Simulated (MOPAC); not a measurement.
# C3H7FO (SMILES COC(C)F) at RM1, part 2 of 2

MOPAC 23.2.5. Earlier steps stand in the parts before.

## (3) The doublet cation: a geometry optimisation at RM1

Input file run.mop:

```
RM1 DISP GNORM=0.05 CHARGE=1 CYCLES=300 DOUBLET AUX(PRECISION=9) THREADS=1
RM1 optimise

C     -1.793698 +1     0.537356 +1    -0.053952 +1
O     -0.428862 +1     0.577257 +1    -0.375282 +1
C      0.373679 +1    -0.331652 +1     0.333519 +1
C      1.730049 +1    -0.343529 +1    -0.390367 +1
F      0.491281 +1     0.181543 +1     1.577029 +1
H     -2.245907 +1     1.313054 +1    -0.690091 +1
H     -2.263210 +1    -0.433092 +1    -0.289697 +1
H     -2.004810 +1     0.779160 +1     1.000737 +1
H     -0.069503 +1    -1.364775 +1     0.407805 +1
H      2.171478 +1     0.660425 +1    -0.466342 +1
H      1.626533 +1    -0.730695 +1    -1.412755 +1
H      2.452843 +1    -0.979033 +1     0.138795 +1
```

Run with:

```console
$ mopac run.mop
```

run.out:

```text
MOPAC v23.2.5
RM1 CALCULATION RESULTS

 *  RM1        - The RM1 Hamiltonian to be used
 *  DOUBLET    - SPIN STATE DEFINED AS A DOUBLET
 *
 *
 *
 *                 CHARGE ON SYSTEM = +1
 *
 *
 *
 *  THREADS=1  - MULTI-THREADING NOT USED
 *  CYCLES=    - DO A MAXIMUM OF 300 STEPS
 *  GNORM      - EXIT WHEN GRADIENT NORM DROPS BELOW 0.050
 *  AUX        - OUTPUT AUXILIARY INFORMATION
 *  DISP       - PRINT DISPERSION AND HYDROGEN BOND ENERGIES
RM1 DISP GNORM=0.05 CHARGE=1 CYCLES=300 DOUBLET AUX(PRECISION=9) THREADS=1
 RM1 optimise

   ATOM   CHEMICAL          X               Y               Z
  NUMBER   SYMBOL      (ANGSTROMS)     (ANGSTROMS)     (ANGSTROMS)

     1       C         -1.79369800  *   0.53735600  *  -0.05395200  *
     2       O         -0.42886200  *   0.57725700  *  -0.37528200  *
     3       C          0.37367900  *  -0.33165200  *   0.33351900  *
     4       C          1.73004900  *  -0.34352900  *  -0.39036700  *
     5       F          0.49128100  *   0.18154300  *   1.57702900  *
     6       H         -2.24590700  *   1.31305400  *  -0.69009100  *
     7       H         -2.26321000  *  -0.43309200  *  -0.28969700  *
     8       H         -2.00481000  *   0.77916000  *   1.00073700  *
     9       H         -0.06950300  *  -1.36477500  *   0.40780500  *
    10       H          2.17147800  *   0.66042500  *  -0.46634200  *
    11       H          1.62653300  *  -0.73069500  *  -1.41275500  *
    12       H          2.45284300  *  -0.97903300  *   0.13879500  *

          CARTESIAN COORDINATES

    NO.       ATOM           X           Y           Z

     1         C         -1.7937      0.5374     -0.0540
     2         O         -0.4289      0.5773     -0.3753
     3         C          0.3737     -0.3317      0.3335
     4         C          1.7300     -0.3435     -0.3904
     5         F          0.4913      0.1815      1.5770
     6         H         -2.2459      1.3131     -0.6901
     7         H         -2.2632     -0.4331     -0.2897
     8         H         -2.0048      0.7792      1.0007
     9         H         -0.0695     -1.3648      0.4078
    10         H          2.1715      0.6604     -0.4663
    11         H          1.6265     -0.7307     -1.4128
    12         H          2.4528     -0.9790      0.1388

           Empirical Formula: C3 H7 O F  =    12 atoms

      MOLECULAR POINT GROUP   :   C1

 DOUBLET STATE CALCULATION

          UHF CALCULATION, NO. OF ALPHA ELECTRONS =   16
                           NO. OF BETA  ELECTRONS =   15

          Geometry optimization using EF

          DIAGONAL MATRIX USED AS START HESSIAN

 CYCLE:     1 TIME:   0.000 TIME LEFT:  2.00D  GRAD.:   121.412 HEAT:  136.5022
 CYCLE:     2 TIME:   0.008 TIME LEFT:  2.00D  GRAD.:   129.476 HEAT:  134.2688
 CYCLE:     3 TIME:   0.008 TIME LEFT:  2.00D  GRAD.:    74.212 HEAT:  132.7478
 CYCLE:     4 TIME:   0.000 TIME LEFT:  2.00D  GRAD.:    49.634 HEAT:  131.9640
 CYCLE:     5 TIME:   0.008 TIME LEFT:  2.00D  GRAD.:    29.587 HEAT:  131.4180
 CYCLE:     6 TIME:   0.000 TIME LEFT:  2.00D  GRAD.:    23.638 HEAT:  131.2022
 CYCLE:     7 TIME:   0.008 TIME LEFT:  2.00D  GRAD.:    25.218 HEAT:  131.1696
 CYCLE:     8 TIME:   0.000 TIME LEFT:  2.00D  GRAD.:    26.944 HEAT:  131.0984
 CYCLE:     9 TIME:   0.000 TIME LEFT:  2.00D  GRAD.:     9.882 HEAT:  130.9058
 CYCLE:    10 TIME:   0.008 TIME LEFT:  2.00D  GRAD.:     7.355 HEAT:  130.8595
 CYCLE:    11 TIME:   0.000 TIME LEFT:  2.00D  GRAD.:     6.421 HEAT:  130.7998
 CYCLE:    12 TIME:   0.008 TIME LEFT:  2.00D  GRAD.:     6.575 HEAT:  130.7216
 CYCLE:    13 TIME:   0.000 TIME LEFT:  2.00D  GRAD.:     7.852 HEAT:  130.6192
 CYCLE:    14 TIME:   0.008 TIME LEFT:  2.00D  GRAD.:     8.920 HEAT:  130.4727
 CYCLE:    15 TIME:   0.000 TIME LEFT:  2.00D  GRAD.:     9.863 HEAT:  130.2329
 CYCLE:    16 TIME:   0.008 TIME LEFT:  2.00D  GRAD.:    13.775 HEAT:  129.8190
 CYCLE:    17 TIME:   0.000 TIME LEFT:  2.00D  GRAD.:    22.915 HEAT:  129.1558
 CYCLE:    18 TIME:   0.008 TIME LEFT:  2.00D  GRAD.:    33.736 HEAT:  128.4027
 CYCLE:    19 TIME:   0.000 TIME LEFT:  2.00D  GRAD.:    47.280 HEAT:  128.0719
 CYCLE:    20 TIME:   0.008 TIME LEFT:  2.00D  GRAD.:    24.835 HEAT:  127.4100
 CYCLE:    21 TIME:   0.000 TIME LEFT:  2.00D  GRAD.:    23.244 HEAT:  127.2253
 CYCLE:    22 TIME:   0.008 TIME LEFT:  2.00D  GRAD.:    10.070 HEAT:  126.8668
 CYCLE:    23 TIME:   0.000 TIME LEFT:  2.00D  GRAD.:    12.396 HEAT:  126.6174
 CYCLE:    24 TIME:   0.000 TIME LEFT:  2.00D  GRAD.:    12.064 HEAT:  126.4053
 CYCLE:    25 TIME:   0.008 TIME LEFT:  2.00D  GRAD.:     9.635 HEAT:  126.2597
 CYCLE:    26 TIME:   0.000 TIME LEFT:  2.00D  GRAD.:     9.756 HEAT:  126.1515
 CYCLE:    27 TIME:   0.000 TIME LEFT:  2.00D  GRAD.:     9.186 HEAT:  126.0466
 CYCLE:    28 TIME:   0.008 TIME LEFT:  2.00D  GRAD.:     6.926 HEAT:  125.8856
 CYCLE:    29 TIME:   0.000 TIME LEFT:  2.00D  GRAD.:     7.059 HEAT:  125.8119
 CYCLE:    30 TIME:   0.000 TIME LEFT:  2.00D  GRAD.:     8.952 HEAT:  125.7270
 CYCLE:    31 TIME:   0.000 TIME LEFT:  2.00D  GRAD.:     9.410 HEAT:  125.5983
 CYCLE:    32 TIME:   0.008 TIME LEFT:  2.00D  GRAD.:     9.189 HEAT:  125.4729
 CYCLE:    33 TIME:   0.000 TIME LEFT:  2.00D  GRAD.:     5.354 HEAT:  125.3429
 CYCLE:    34 TIME:   0.000 TIME LEFT:  2.00D  GRAD.:     3.723 HEAT:  125.3102
 CYCLE:    35 TIME:   0.008 TIME LEFT:  2.00D  GRAD.:     4.768 HEAT:  125.2845
 CYCLE:    36 TIME:   0.000 TIME LEFT:  2.00D  GRAD.:     3.657 HEAT:  125.2628
 CYCLE:    37 TIME:   0.008 TIME LEFT:  2.00D  GRAD.:     2.989 HEAT:  125.2359
 CYCLE:    38 TIME:   0.000 TIME LEFT:  2.00D  GRAD.:     2.440 HEAT:  125.2227
 CYCLE:    39 TIME:   0.000 TIME LEFT:  2.00D  GRAD.:     2.300 HEAT:  125.2064
 CYCLE:    40 TIME:   0.008 TIME LEFT:  2.00D  GRAD.:     2.278 HEAT:  125.2015
 CYCLE:    41 TIME:   0.000 TIME LEFT:  2.00D  GRAD.:     1.614 HEAT:  125.1956
 CYCLE:    42 TIME:   0.008 TIME LEFT:  2.00D  GRAD.:     1.672 HEAT:  125.1914
 CYCLE:    43 TIME:   0.000 TIME LEFT:  2.00D  GRAD.:     2.531 HEAT:  125.1844
 CYCLE:    44 TIME:   0.000 TIME LEFT:  2.00D  GRAD.:     2.474 HEAT:  125.1766
 CYCLE:    45 TIME:   0.008 TIME LEFT:  2.00D  GRAD.:     4.121 HEAT:  125.1541
 CYCLE:    46 TIME:   0.000 TIME LEFT:  2.00D  GRAD.:     3.975 HEAT:  125.1397
 CYCLE:    47 TIME:   0.000 TIME LEFT:  2.00D  GRAD.:     3.915 HEAT:  125.1035
 CYCLE:    48 TIME:   0.008 TIME LEFT:  2.00D  GRAD.:     2.892 HEAT:  125.0931
 CYCLE:    49 TIME:   0.000 TIME LEFT:  2.00D  GRAD.:     5.255 HEAT:  125.0860
 CYCLE:    50 TIME:   0.000 TIME LEFT:  2.00D  GRAD.:     3.009 HEAT:  125.0729
 CYCLE:    51 TIME:   0.008 TIME LEFT:  2.00D  GRAD.:     1.050 HEAT:  125.0664
 CYCLE:    52 TIME:   0.000 TIME LEFT:  2.00D  GRAD.:     1.497 HEAT:  125.0596
 CYCLE:    53 TIME:   0.000 TIME LEFT:  2.00D  GRAD.:     1.527 HEAT:  125.0537
 CYCLE:    54 TIME:   0.008 TIME LEFT:  2.00D  GRAD.:     0.913 HEAT:  125.0507
 CYCLE:    55 TIME:   0.000 TIME LEFT:  2.00D  GRAD.:     1.141 HEAT:  125.0497
 CYCLE:    56 TIME:   0.000 TIME LEFT:  2.00D  GRAD.:     0.633 HEAT:  125.0484
 CYCLE:    57 TIME:   0.008 TIME LEFT:  2.00D  GRAD.:     0.460 HEAT:  125.0474
 CYCLE:    58 TIME:   0.000 TIME LEFT:  2.00D  GRAD.:     0.606 HEAT:  125.0464
 CYCLE:    59 TIME:   0.000 TIME LEFT:  2.00D  GRAD.:     0.548 HEAT:  125.0460
 CYCLE:    60 TIME:   0.008 TIME LEFT:  2.00D  GRAD.:     2.306 HEAT:  125.0539
 CYCLE:    61 TIME:   0.000 TIME LEFT:  2.00D  GRAD.:     1.371 HEAT:  125.0449
 CYCLE:    62 TIME:   0.008 TIME LEFT:  2.00D  GRAD.:     0.793 HEAT:  125.0445
 CYCLE:    63 TIME:   0.000 TIME LEFT:  2.00D  GRAD.:     0.648 HEAT:  125.0434
 CYCLE:    64 TIME:   0.000 TIME LEFT:  2.00D  GRAD.:     0.615 HEAT:  125.0426
 CYCLE:    65 TIME:   0.008 TIME LEFT:  2.00D  GRAD.:     1.483 HEAT:  125.0468
 CYCLE:    66 TIME:   0.008 TIME LEFT:  2.00D  GRAD.:     0.817 HEAT:  125.0403
 CYCLE:    67 TIME:   0.000 TIME LEFT:  2.00D  GRAD.:     0.752 HEAT:  125.0391
 CYCLE:    68 TIME:   0.008 TIME LEFT:  2.00D  GRAD.:     2.107 HEAT:  125.0346
 CYCLE:    69 TIME:   0.000 TIME LEFT:  2.00D  GRAD.:     2.072 HEAT:  125.0311
 CYCLE:    70 TIME:   0.008 TIME LEFT:  2.00D  GRAD.:     2.973 HEAT:  125.0315
 CYCLE:    71 TIME:   0.008 TIME LEFT:  2.00D  GRAD.:     3.715 HEAT:  125.0284
 CYCLE:    72 TIME:   0.000 TIME LEFT:  2.00D  GRAD.:     1.741 HEAT:  125.0251
 CYCLE:    73 TIME:   0.000 TIME LEFT:  2.00D  GRAD.:     2.437 HEAT:  125.0304
 CYCLE:    74 TIME:   0.000 TIME LEFT:  2.00D  GRAD.:     0.915 HEAT:  125.0242
 CYCLE:    75 TIME:   0.008 TIME LEFT:  2.00D  GRAD.:     0.806 HEAT:  125.0240
 CYCLE:    76 TIME:   0.000 TIME LEFT:  2.00D  GRAD.:     1.083 HEAT:  125.0237
 CYCLE:    77 TIME:   0.008 TIME LEFT:  2.00D  GRAD.:     1.942 HEAT:  125.0255
 CYCLE:    78 TIME:   0.000 TIME LEFT:  2.00D  GRAD.:     0.991 HEAT:  125.0219
 CYCLE:    79 TIME:   0.000 TIME LEFT:  2.00D  GRAD.:     0.809 HEAT:  125.0202
 CYCLE:    80 TIME:   0.008 TIME LEFT:  2.00D  GRAD.:     2.346 HEAT:  125.0199
 CYCLE:    81 TIME:   0.000 TIME LEFT:  2.00D  GRAD.:     0.804 HEAT:  125.0144
 CYCLE:    82 TIME:   0.008 TIME LEFT:  2.00D  GRAD.:     0.704 HEAT:  125.0126
 CYCLE:    83 TIME:   0.000 TIME LEFT:  2.00D  GRAD.:     0.757 HEAT:  125.0114
 CYCLE:    84 TIME:   0.000 TIME LEFT:  2.00D  GRAD.:     0.542 HEAT:  125.0105
 CYCLE:    85 TIME:   0.008 TIME LEFT:  2.00D  GRAD.:     0.666 HEAT:  125.0098
 CYCLE:    86 TIME:   0.000 TIME LEFT:  2.00D  GRAD.:     0.818 HEAT:  125.0108
 CYCLE:    87 TIME:   0.008 TIME LEFT:  2.00D  GRAD.:     0.308 HEAT:  125.0099
 CYCLE:    88 TIME:   0.000 TIME LEFT:  2.00D  GRAD.:     0.184 HEAT:  125.0098
 CYCLE:    89 TIME:   0.000 TIME LEFT:  2.00D  GRAD.:     0.475 HEAT:  125.0098
 CYCLE:    90 TIME:   0.000 TIME LEFT:  2.00D  GRAD.:     0.238 HEAT:  125.0097
 CYCLE:    91 TIME:   0.008 TIME LEFT:  2.00D  GRAD.:     1.543 HEAT:  125.0111
 CYCLE:    92 TIME:   0.000 TIME LEFT:  2.00D  GRAD.:     0.122 HEAT:  125.0095
 CYCLE:    93 TIME:   0.008 TIME LEFT:  2.00D  GRAD.:     0.201 HEAT:  125.0092
 CYCLE:    94 TIME:   0.000 TIME LEFT:  2.00D  GRAD.:     0.076 HEAT:  125.0093
 CYCLE:    95 TIME:   0.000 TIME LEFT:  2.00D  GRAD.:     0.372 HEAT:  125.0099
 CYCLE:    96 TIME:   0.008 TIME LEFT:  2.00D  GRAD.:     0.061 HEAT:  125.0094
 CYCLE:    97 TIME:   0.000 TIME LEFT:  2.00D  GRAD.:     0.073 HEAT:  125.0095
 CYCLE:    98 TIME:   0.000 TIME LEFT:  2.00D  GRAD.:     0.083 HEAT:  125.0095
 CYCLE:    99 TIME:   0.000 TIME LEFT:  2.00D  GRAD.:     1.012 HEAT:  125.0099
 CYCLE:   100 TIME:   0.008 TIME LEFT:  2.00D  GRAD.:     0.781 HEAT:  125.0113
 CYCLE:   101 TIME:   0.000 TIME LEFT:  2.00D  GRAD.:     0.630 HEAT:  125.0095
 CYCLE:   102 TIME:   0.008 TIME LEFT:  2.00D  GRAD.:     0.451 HEAT:  125.0097
 CYCLE:   103 TIME:   0.000 TIME LEFT:  2.00D  GRAD.:     0.063 HEAT:  125.0095
 CYCLE:   104 TIME:   0.000 TIME LEFT:  2.00D  GRAD.:     1.044 HEAT:  125.0099
 CYCLE:   105 TIME:   0.008 TIME LEFT:  2.00D  GRAD.:     0.102 HEAT:  125.0093
 CYCLE:   106 TIME:   0.000 TIME LEFT:  2.00D  GRAD.:     0.098 HEAT:  125.0093

 HEAT OF FORMATION IS ESSENTIALLY STATIONARY

 -------------------------------------------------------------------------------
 RM1 DISP GNORM=0.05 CHARGE=1 CYCLES=300 DOUBLET AUX(PRECISION=9) THREADS=1
 RM1 optimise

     GEOMETRY OPTIMISED USING EIGENVECTOR FOLLOWING (EF).
     SCF FIELD WAS ACHIEVED

                              RM1 CALCULATION

          FINAL HEAT OF FORMATION =        125.00927 KCAL/MOL =     523.03877 KJ/MOL

          TOTAL ENERGY            =     -29286.68254 KCAL/MOL = ELECTRONIC ENERGY + CORE-CORE REPULSION
          ENERGY OF ATOMS         =      29411.69181 KCAL/MOL
                              SUM =        125.00927 KCAL/MOL
          DISPERSION ENERGY       =          0.00000 KCAL/MOL
                              SUM =        125.00927 KCAL/MOL = FINAL HEAT OF FORMATION

          TOTAL ENERGY            =      -1269.99075 EV
          ELECTRONIC ENERGY       =      -3999.87837 EV
          CORE-CORE REPULSION     =       2729.88762 EV
          COSMO AREA              =        114.30 SQUARE ANGSTROMS
          COSMO VOLUME            =         99.23 CUBIC ANGSTROMS

          GRADIENT NORM           =          0.09803          =       0.02830 PER ATOM
          IONIZATION POTENTIAL    =         17.621471 EV
          ALPHA SOMO LUMO (EV)    =        -17.621 -5.022
          BETA  SOMO LUMO (EV)    =        -17.813 -8.794
          NO. OF ALPHA ELECTRONS  =         16
          NO. OF BETA  ELECTRONS  =         15
          MOLECULAR WEIGHT        =         78.0861         POINT GROUP:  C1

          MOLECULAR DIMENSIONS (Angstroms)

            Atom       Atom       Distance
            H    12    H     7     5.26850
            H     9    H     6     3.10335
            F     5    H    11     2.95301

          SCF CALCULATIONS        =        126

          WALL-CLOCK TIME         =      0.336 SECONDS
          COMPUTATION TIME        =      0.333 SECONDS

   ATOM   CHEMICAL          X               Y               Z
  NUMBER   SYMBOL      (ANGSTROMS)     (ANGSTROMS)     (ANGSTROMS)

     1       C         -1.61977083  *   0.78971922  *  -0.04705362  *
     2       O         -0.67810863  *  -0.12201526  *  -0.39585382  *
     3       C          0.44603048  *  -0.52283834  *   0.39424589  *
     4       C          1.69157868  *  -0.08582776  *  -0.39806466  *
     5       F          0.35034976  *   0.05248445  *   1.58821036  *
     6       H         -1.67293884  *   1.50311916  *  -0.92055506  *
     7       H         -2.61441553  *   0.26517184  *  -0.15056987  *
     8       H         -1.55199581  *   1.32674773  *   0.91795687  *
     9       H          0.30581759  *  -1.65090142  *   0.44298574  *
    10       H          1.80433942  *   1.00817118  *  -0.44770668  *
    11       H          1.68923848  *  -0.48010945  *  -1.42603956  *
    12       H          2.59492775  *  -0.48157394  *   0.09892328  *

                             CARTESIAN COORDINATES

   1    C       -1.619770834     0.789719219    -0.047053622
   2    O       -0.678108635    -0.122015263    -0.395853819
   3    C        0.446030482    -0.522838340     0.394245892
   4    C        1.691578678    -0.085827758    -0.398064660
   5    F        0.350349764     0.052484452     1.588210361
   6    H       -1.672938836     1.503119162    -0.920555062
   7    H       -2.614415533     0.265171844    -0.150569867
   8    H       -1.551995806     1.326747735     0.917956868
   9    H        0.305817586    -1.650901416     0.442985738
  10    H        1.804339417     1.008171183    -0.447706676
  11    H        1.689238478    -0.480109452    -1.426039560
  12    H        2.594927745    -0.481573944     0.098923276

           Empirical Formula: C3 H7 O F  =    12 atoms

      MOLECULAR POINT GROUP   :   C1

          ALPHA EIGENVALUES
 -48.40882 -45.40840 -36.92478 -33.44701 -29.27017 -25.73311 -25.13041 -24.02872
 -22.83237 -22.01961 -20.87628 -19.33835 -19.04056 -18.37784 -18.12215 -17.62147
  -5.02199  -2.66775  -2.51611  -2.40906  -2.10409  -1.81031  -1.38363  -0.96441
  -0.49621  -0.25700   0.39691

           BETA EIGENVALUES
 -48.20712 -43.83870 -36.78098 -32.83962 -28.92718 -25.56095 -24.63619 -23.33077
 -21.81775 -21.25782 -20.73854 -19.07164 -18.47459 -18.17042 -17.81334  -8.79426
  -4.62030  -2.39889  -2.36699  -2.27332  -1.96430  -1.64246  -1.33937  -0.84529
  -0.46721  -0.22034   0.41164

              NET ATOMIC CHARGES AND DIPOLE CONTRIBUTIONS

  ATOM NO.   TYPE          CHARGE      No. of ELECS.   s-Pop       p-Pop
    1          C          -0.120566        4.1206     1.19482     2.92575
    2          O           0.034003        5.9660     1.86178     4.10422
    3          C           0.265180        3.7348     1.22002     2.51480
    4          C          -0.256689        4.2567     1.17533     3.08135
    5          F          -0.157726        7.1577     1.91308     5.24465
    6          H           0.222091        0.7779     0.77791
    7          H           0.224547        0.7755     0.77545
    8          H           0.175929        0.8241     0.82407
    9          H           0.190276        0.8097     0.80972
   10          H           0.131315        0.8687     0.86868
   11          H           0.136884        0.8631     0.86312
   12          H           0.154756        0.8452     0.84524
 DIPOLE           X         Y         Z       TOTAL
 POINT-CHG.    -2.573     0.219    -2.695     3.733
 HYBRID        -0.205     0.152     0.354     0.436
 SUM           -2.779     0.372    -2.341     3.653

          ATOMIC ORBITAL ELECTRON POPULATIONS

     Atom    s        px        py        pz
    1  C   1.19482   0.89872   0.92565   1.10138
    2  O   1.86178   1.26595   1.31788   1.52038
    3  C   1.22002   0.81289   0.95809   0.74382
    4  C   1.17533   0.93415   1.09448   1.05272
    5  F   1.91308   1.94702   1.84992   1.44770
    6  H   0.77791
    7  H   0.77545
    8  H   0.82407
    9  H   0.80972
   10  H   0.86868
   11  H   0.86312
   12  H   0.84524

                    (SZ)    =    0.500000
                    (S**2)  =    0.756688

          ATOMIC ORBITAL SPIN POPULATIONS

    Atom   Total    s     px     py     pz
         Atomic
    1  C  0.0190 -0.008 -0.006  0.032  0.001
    2  O  0.6871  0.014  0.202  0.349  0.122
    3  C -0.0282 -0.007 -0.016 -0.001 -0.004
    4  C  0.0591  0.006  0.038  0.007  0.008
    5  F -0.0005 -0.000 -0.002  0.002 -0.001
    6  H  0.1097  0.110
    7  H  0.1122  0.112
    8  H -0.0009 -0.001
    9  H  0.0458  0.046
   10  H -0.0006 -0.001
   11  H -0.0029 -0.003
   12  H  0.0002  0.000

 *                    *
 * JOB ENDED NORMALLY *
 *                    *

 TOTAL JOB TIME:             0.34 SECONDS

 == MOPAC DONE ==
```

It took 0.36 s on 1 thread of Arm Neoverse V1, shared host.

The path in brief:

| step | energy from the first frame kept (eV) | largest force (eV/Å) |
| --- | --- | --- |
| 0 | 0.0000 | 3.1529 |
| 5 | -0.2298 | 0.5952 |
| 10 | -0.2473 | 0.1177 |
| 15 | -0.2898 | 0.3110 |
| 20 | -0.4023 | 0.5424 |
| 25 | -0.4488 | 0.2023 |
| 30 | -0.4728 | 0.2439 |
| 35 | -0.4874 | 0.0711 |
| 40 | -0.4903 | 0.0329 |
| 45 | -0.4927 | 0.1024 |
| 50 | -0.4959 | 0.0216 |
| 55 | -0.4967 | 0.0117 |
| 60 | -0.4968 | 0.0325 |
| 65 | -0.4970 | 0.0184 |
| 70 | -0.4976 | 0.0765 |
| 75 | -0.4978 | 0.0205 |
| 80 | -0.4982 | 0.0176 |
| 85 | -0.4983 | 0.0174 |
| 90 | -0.4983 | 0.0316 |
| 95 | -0.4984 | 0.0013 |
| 100 | -0.4984 | 0.0167 |
| 105 | -0.4984 | 0.0026 |

After the run. Bond lengths: C1–O2 1.356 Å, O2–C3 1.431 Å, C3–C4 1.540 Å, C3–F5 1.329 Å, C1–H6 1.129 Å, C1–H7 1.129 Å, C1–H8 1.106 Å, C3–H9 1.138 Å, C4–H10 1.101 Å, C4–H11 1.101 Å, C4–H12 1.104 Å. Some angles: C1–O2–C3 126.3°, O2–C3–C4 105.8°, O2–C3–F5 108.6°, C4–C3–F5 113.4°, O2–C1–H6 105.0°, O2–C1–H7 106.0°, O2–C1–H8 120.5°, O2–C3–H9 101.8°, C4–C3–H9 113.8°, F5–C3–H9 112.5°.

## (4) What came out

What follows sums up all 2 parts.

Level: RM1.

```
                                                               quantity            value
                                    run 1, RM1: total energy at the end     -47.03597 Eh
                                              run 1, RM1: dipole moment           1.79 D
                                                run 1, RM1: HOMO energy        -11.13 eV
                                                run 1, RM1: LUMO energy          2.85 eV
                                              run 1, RM1: HOMO–LUMO gap         13.98 eV
                                          run 1, RM1: heat of formation  -103.8 kcal/mol
                                doublet cation: total energy at the end     -46.67130 Eh
                             doublet cation: HOMO energy (over α and β)        -17.62 eV
                             doublet cation: LUMO energy (over α and β)         -8.79 eV
                                      doublet cation: heat of formation   125.0 kcal/mol
                                                   doublet cation: ⟨S²⟩            0.757
adiabatic ionisation energy (to the doublet cation, no zero-point term)         9.923 eV
```

**Reading.** The adiabatic ionisation energy (to the doublet cation, no zero-point term) is 9.92 eV (957 kJ/mol). The optimisation (run 1, RM1) took 56 steps and changed the energy by -0.226 eV. Mulliken charges (run 1, RM1) run from -0.35 on C4 to +0.27 on C3. The optimisation (doublet cation) took 105 steps and changed the energy by -0.498 eV.
